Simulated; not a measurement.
Molecule: AlH$_{3}$, charge 0, multiplicity 1. 
Structure (B3LYP-D3(BJ)/def2-TZVP minimum search):
```xyz
4

Al     0.0000     0.0000     0.0000
H      0.6795    -0.4285     1.3607
H     -0.3300     1.5209    -0.2737
H     -0.3495    -1.0923    -1.0870
```
Charge 0, spin multiplicity 1.

Property: vertical ionisation energy (to the doublet state of charge +1; each state is the SCF solution reached for its spin; the molecule has degenerate orbitals, so one determinant may break the symmetry), in eV. Correlated levels leave the core frozen unless marked. UHF or UKS for open shells. No spin-orbit coupling. No relativistic terms. CBS marks a two-point X^-3 extrapolation of the correlation energy; Hartree-Fock from the larger set.

```
level                                        program  vertical ionisation energy (eV)
-------------------------------------------  -------  -------------------------------
RI-HF/aug-cc-pV(Q+d)Z                        unnamed                            10.69
SVWN5/def2-TZVPD                             unnamed                            10.95
r2SCAN/def2-TZVPD                            unnamed                            11.02
CAM-B3LYP/def2-TZVPD                         unnamed                            11.34
MP2/def2-QZVPPD                              unnamed                            11.50
RI-MP2/CBS(aug-cc-pV(T+d)Z,aug-cc-pV(Q+d)Z)  unnamed                            11.54
SCS-MP2/def2-QZVPPD                          unnamed                            11.63
```

Estimate the value at CCSD(T)/CBS(def2-TZVPPD,def2-QZVPPD) as computed with an electronic-structure code.

11.47 eV, so SCS-MP2/def2-QZVPPD differs from it by 0.16 eV.
